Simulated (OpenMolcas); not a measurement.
# doublet AlHClF+, step by step

We compute the energy (ROHF/STO-3G), then the energy (CASSCF(3,3)/STO-3G), then the energy (CASPT2(3,3)/STO-3G), then the energy (SC-NEVPT2(3,3)/STO-3G), then a single-point energy (MRCI(3,3)/STO-3G) of doublet AlHClF+. 

The calculation is run with OpenMolcas 26.06.

4 further runs of the same task are left out: 3 that didn't finish, 1 set aside as unsound or not needed.

### Step 1. The system as given

AlHClF+ has 4 atoms, charge +1, and is taken as a doublet. As SMILES of the parent species, `[F][AlH][Cl]`. Geometry: a GFN2-xTB relaxation, a rough one for these elements and not checked as a minimum. That shape belongs to the parent species and isn't relaxed for this state.

Bond lengths: F1–Al2 1.649 Å, Al2–Cl3 2.017 Å, Al2–H4 1.507 Å. Angles: F1–Al2–Cl3 122.7°, F1–Al2–H4 112.7°, Cl3–Al2–H4 124.6°.

### Step 2. A single-point energy at ROHF/STO-3G (run 1)

Contents of step1.input:

```
* AlClFH Hartree-Fock
>>> EXPORT MOLCAS_PRINT=2

&GATEWAY
 BasLib=$CurrDir
 Coord
 4
 angstrom
 F        0.511540      -0.961280       1.247950
 Al       0.062570       0.041320       0.018420
 Cl      -1.614690      -0.246020      -1.063620
 H        1.040570       1.165980      -0.202740
 Basis=STO-3G
 Group=NoSym

&SEWARD

&SCF
 UHF
 Charge=1
 Spin=2
 Scramble=0.25
 PrOrbitals=1 1

&RASSCF
 FileOrb=$Project.UnaOrb
 Spin=2
 Nactel=1 0 0
 Inactive=19
 Ras2=1
 OutOrbitals=Canonical
 OrbListing=Nothing
```

The basis set STO-3G is read from a file made from the Basis Set Exchange's data (not shown).

Started as:

```bash
$ export MOLCAS_MEM=1860
$ pymolcas step1.input > step1.log
```

The program printed:

```text
--- Start Module: gateway ---
[...]
--- Stop Module: gateway /rc=_RC_ALL_IS_WELL_ ---
[...]
      Basis functions           24
[...]
--- Start Module: scf ---
[...]
       Convergence after  49 Iterations
[...]
::    Total SCF energy                               -792.0434315577
[...]
      Total spin, S                                     0.5011037176
[...]
--- Stop Module: scf /rc=_RC_ALL_IS_WELL_ ---
[...]
--- Start Module: rasscf ---
[...]
      Number of active orbitals                  1
[...]
      Spin quantum number                      0.5
[...]
      Active orbitals                            1
[...]
      Number of CSFs                             1
[...]
      Number of root(s) required                 1
[...]
      Convergence after 13 iterations
[...]
      printout of CI-coefficients larger than  0.05 for root  1
      energy=    -792.042730
      conf/sym  1     Coeff  Weight
             1  u   1.00000 1.00000
      Natural orbitals and occupation numbers for root  1
      sym 1:   1.000000
      ************************************************************************************************************************
      *                                                    Final results                                                     *
[...]
::    RASSCF root number  1 Total energy:   -792.04273030
[...]
      Total electronic charge=   39.000000
      Total            charge=    1.000000
[...]
      Dipole Moment (debye):
      Origin of the operator (angstrom)=   -0.5370   -0.2999   -0.1610
                   X=  5.1310E+00               Y= -4.6469E-01               Z=  4.5104E+00           Total=  6.8474E+00
      Center of Charge (angstrom)
[...]
--- Stop Module: rasscf /rc=_RC_ALL_IS_WELL_ ---
[...]
```

Run time: 2.8 s. Hardware: 1 thread of Arm Neoverse V2, shared host; peak memory 0.37 GiB.

### Step 3. The energy at CASSCF(3,3)/STO-3G (run 2)

Contents of step2.inp:

```
>>> EXPORT MOLCAS_PRINT=2

&GATEWAY
 BasLib=$CurrDir
 Coord
 4
 angstrom
 F        0.511540      -0.961280       1.247950
 Al       0.062570       0.041320       0.018420
 Cl      -1.614690      -0.246020      -1.063620
 H        1.040570       1.165980      -0.202740
 Basis=STO-3G
 Group=NoSym

&SEWARD

&RASSCF
 FileOrb=$CurrDir/step1.RasOrb
 Spin=2
 Nactel=3 0 0
 Inactive=18
 Ras2=3
 OrbListing=Nothing
```

The basis set STO-3G is read from a file made from the Basis Set Exchange's data (not shown).

Started as:

```bash
$ export MOLCAS_MEM=1860
$ pymolcas step2.inp > step2.log
```

The program printed:

```text
--- Start Module: gateway ---
[...]
--- Stop Module: gateway /rc=_RC_ALL_IS_WELL_ ---
--- Start Module: seward ---
[...]
      Basis functions           24
--- Stop Module: seward /rc=_RC_ALL_IS_WELL_ ---
--- Start Module: rasscf ---
[...]
      Number of active orbitals                  3
[...]
      Spin quantum number                      0.5
[...]
      Active orbitals                            3
[...]
      Number of CSFs                             8
[...]
      Number of root(s) required                 1
[...]
      Convergence after 36 iterations
[...]
      printout of CI-coefficients larger than  0.05 for root  1
      energy=    -792.060797
      conf/sym  111     Coeff  Weight
             1  2u0   0.99189 0.98384
             8  0u2   0.11711 0.01371
      Natural orbitals and occupation numbers for root  1
      sym 1:   1.969009   1.000626   0.030365
      ************************************************************************************************************************
      *                                                    Final results                                                     *
[...]
::    RASSCF root number  1 Total energy:   -792.06079678
[...]
      Total electronic charge=   39.000000
      Total            charge=    1.000000
[...]
      Dipole Moment (debye):
      Origin of the operator (angstrom)=   -0.5370   -0.2999   -0.1610
                   X=  5.1684E+00               Y= -3.7160E-01               Z=  4.4563E+00           Total=  6.8344E+00
      Center of Charge (angstrom)
[...]
--- Stop Module: rasscf /rc=_RC_ALL_IS_WELL_ ---
[...]
```

It took 1.9 s on 1 thread of Arm Neoverse V2, shared host; peak memory 0.37 GiB.

### Step 4. A single-point energy at CASPT2(3,3)/STO-3G (run 3)

Contents of step3.input:

```
&GATEWAY
BasLib=$CurrDir
Coord
4
angstrom
F        0.511540      -0.961280       1.247950
Al       0.062570       0.041320       0.018420
Cl      -1.614690      -0.246020      -1.063620
H        1.040570       1.165980      -0.202740
Basis=STO-3G
Group=NoSym
&SEWARD
&RASSCF
FileOrb=$CurrDir/step2.RasOrb
Spin=2
Nactel=3 0 0
Inactive=18
Ras2=3
OrbListing=Nothing
&CASPT2
Imaginary=0.1
Frozen=11
```

The basis set STO-3G is read from a file made from the Basis Set Exchange's data (not shown).

Started as:

```bash
$ export MOLCAS_MEM=1860
$ pymolcas step3.input > step3.log
```

The program printed:

```text
--- Start Module: gateway ---
[...]
--- Stop Module: gateway /rc=_RC_ALL_IS_WELL_ ---
[...]
      Basis functions           24
[...]
--- Start Module: rasscf ---
[...]
      Number of active orbitals                  3
[...]
      Spin quantum number                      0.5
[...]
      Active orbitals                            3
[...]
      Number of CSFs                             8
[...]
      Number of root(s) required                 1
[...]
      Convergence after  4 iterations
[...]
      printout of CI-coefficients larger than  0.05 for root  1
      energy=    -792.060797
      conf/sym  111     Coeff  Weight
             1  2u0   0.99189 0.98384
             8  0u2   0.11711 0.01371
      Natural orbitals and occupation numbers for root  1
      sym 1:   1.969009   1.000626   0.030365
      ************************************************************************************************************************
      *                                                    Final results                                                     *
[...]
::    RASSCF root number  1 Total energy:   -792.06079679
[...]
      Total electronic charge=   39.000000
      Total            charge=    1.000000
[...]
      Dipole Moment (debye):
      Origin of the operator (angstrom)=   -0.5370   -0.2999   -0.1610
                   X=  5.1684E+00               Y= -3.7155E-01               Z=  4.4562E+00           Total=  6.8343E+00
      Center of Charge (angstrom)
[...]
--- Stop Module: rasscf /rc=_RC_ALL_IS_WELL_ ---
--- Start Module: caspt2 ---
[...]
      E2 (Variational):          -0.0240459107
      Total energy:            -792.0848427011
[...]
      Reference weight:           0.98625
[...]
::    CASPT2 Root  1     Total energy:   -792.08484270
[...]
--- Stop Module: caspt2 /rc=_RC_ALL_IS_WELL_ ---
[...]
```

Run time: 1.4 s. Hardware: 1 thread of Arm Neoverse V2, shared host; peak memory 0.37 GiB.

### Step 5. The energy at SC-NEVPT2(3,3)/STO-3G (run 4)

Contents of step4.inp:

```
* AlClFH NEVPT2

&GATEWAY
 BasLib
 $CurrDir
 Coord
 4
 angstrom
 F        0.511540      -0.961280       1.247950
 Al       0.062570       0.041320       0.018420
 Cl      -1.614690      -0.246020      -1.063620
 H        1.040570       1.165980      -0.202740
 Basis
 STO-3G
 Group
 NoSym

&SEWARD

&RASSCF
 FileOrb
 $CurrDir/step2.RasOrb
 Spin
 2
 Nactel
 3 0 0
 Inactive
 18
 Ras2
 3
 OrbListing
 Nothing

&CASPT2
 SC-NEVPT2
 Frozen
 11
```

The basis set STO-3G is read from a file made from the Basis Set Exchange's data (not shown).

Started as:

```bash
$ export MOLCAS_MEM=1860
$ pymolcas step4.inp > step4.log
```

The program printed:

```text
--- Start Module: gateway ---
[...]
--- Stop Module: gateway /rc=_RC_ALL_IS_WELL_ ---
[...]
      Basis functions           24
[...]
--- Start Module: rasscf ---
[...]
      Number of active orbitals                  3
[...]
      Spin quantum number                      0.5
[...]
      Active orbitals                            3
[...]
      Number of CSFs                             8
[...]
      Number of root(s) required                 1
[...]
      Convergence after  4 iterations
[...]
      printout of CI-coefficients larger than  0.05 for root  1
      energy=    -792.060797
      conf/sym  111     Coeff  Weight
             1  2u0   0.99189 0.98384
             8  0u2   0.11711 0.01371
      Natural orbitals and occupation numbers for root  1
      sym 1:   1.969009   1.000626   0.030365
      ************************************************************************************************************************
      *                                                    Final results                                                     *
[...]
::    RASSCF root number  1 Total energy:   -792.06079679
[...]
      Total electronic charge=   39.000000
      Total            charge=    1.000000
[...]
      Dipole Moment (debye):
      Origin of the operator (angstrom)=   -0.5370   -0.2999   -0.1610
                   X=  5.1684E+00               Y= -3.7155E-01               Z=  4.4562E+00           Total=  6.8343E+00
      Center of Charge (angstrom)
[...]
--- Stop Module: rasscf /rc=_RC_ALL_IS_WELL_ ---
--- Start Module: caspt2 ---
[...]
      E2 (Variational):          -0.0226014897
[...]
      E2 (Variational):          -0.0224746140
      Total energy:            -792.0832714043
[...]
      Reference weight:           0.98821
[...]
::    SC-NEVPT2 Root  1     Total energy:   -792.08327140
[...]
--- Stop Module: caspt2 /rc=_RC_ALL_IS_WELL_ ---
[...]
```

It took 1.4 s on 1 thread of Arm Neoverse V2, shared host; peak memory 0.37 GiB.

### Step 6. The energy at MRCI(3,3)/STO-3G (run 5)

Contents of step5.input:

```
&GATEWAY
  BasLib
  $CurrDir
  Coord
  4
  angstrom
  F        0.511540      -0.961280       1.247950
  Al       0.062570       0.041320       0.018420
  Cl      -1.614690      -0.246020      -1.063620
  H        1.040570       1.165980      -0.202740
  Basis
  STO-3G
  Group
  NoSym

&SEWARD

&RASSCF
  FileOrb
  $CurrDir/step2.RasOrb
  Spin
  2
  Nactel
  3 0 0
  Inactive
  18
  Ras2
  3
  OrbListing
  Nothing

&MOTRA
  LumOrb
  Frozen
  11

&GUGA
  Electrons
  17
  Spin
  2
  Inactive
  7
  Active
  3
  CIAll
  1

&MRCI
  SDCI
```

The basis set STO-3G is read from a file made from the Basis Set Exchange's data (not shown).

Started as:

```bash
$ export MOLCAS_MEM=1860
$ pymolcas step5.input > step5.log
```

The program printed:

```text
--- Start Module: gateway ---
[...]
--- Stop Module: gateway /rc=_RC_ALL_IS_WELL_ ---
[...]
      Basis functions           24
[...]
      Number of active orbitals                  3
[...]
      Spin quantum number                      0.5
[...]
      Active orbitals                            3
[...]
      Number of CSFs                             8
[...]
      Number of root(s) required                 1
[...]
      Convergence after  4 iterations
[...]
      printout of CI-coefficients larger than  0.05 for root  1
      energy=    -792.060797
      conf/sym  111     Coeff  Weight
             1  2u0   0.99189 0.98384
             8  0u2   0.11711 0.01371
      Natural orbitals and occupation numbers for root  1
      sym 1:   1.969009   1.000626   0.030365
      ************************************************************************************************************************
      *                                                    Final results                                                     *
[...]
::    RASSCF root number  1 Total energy:   -792.06079679
[...]
      Dipole Moment (debye):
      Origin of the operator (angstrom)=   -0.5370   -0.2999   -0.1610
                   X=  5.1684E+00               Y= -3.7155E-01               Z=  4.4562E+00           Total=  6.8343E+00
      Center of Charge (angstrom)
[...]
--- Start Module: guga ---
[...]
--- Stop Module: guga /rc=_RC_ALL_IS_WELL_ ---
[...]
       (But an ACPF correction will be computed)
       USE THE DEFAULT ACPF G-VALUE GFAC=  0.11764705882352941
[...]
                      CI ENERGY:  -792.09604731
[...]
                ACPF CORRECTION:    -0.00200429
[...]
      Total electronic charge=   39.000000
      Total            charge=    1.000000
[...]
     ACPF CORRECTION:     -0.00200429
[...]
  CI State   1     Total energy:   -792.09604731     QDav:     -0.00228888     QACPF:     -0.00200429
[...]
```

Run time: 2 s. Hardware: 1 thread of Arm Neoverse V2, shared host; peak memory 0.37 GiB.

### Step 7. What came out

```
                        quantity                                                                value
run 1, ROHF/STO-3G: total energy                                                        -792.04273 Eh
       run 2, CASSCF(3,3)/STO-3G  no result (a known fault or a wrong state: its values are left out)
       run 3, CASPT2(3,3)/STO-3G  no result (a known fault or a wrong state: its values are left out)
    run 4, SC-NEVPT2(3,3)/STO-3G  no result (a known fault or a wrong state: its values are left out)
         run 5, MRCI(3,3)/STO-3G  no result (a known fault or a wrong state: its values are left out)
```

**Reading.** Mulliken charges (run 1, ROHF/STO-3G) run from -0.31 on Cl3 to +1.21 on Al2. 4 of the 5 runs ended normally but are set aside, since settings or state are in doubt.
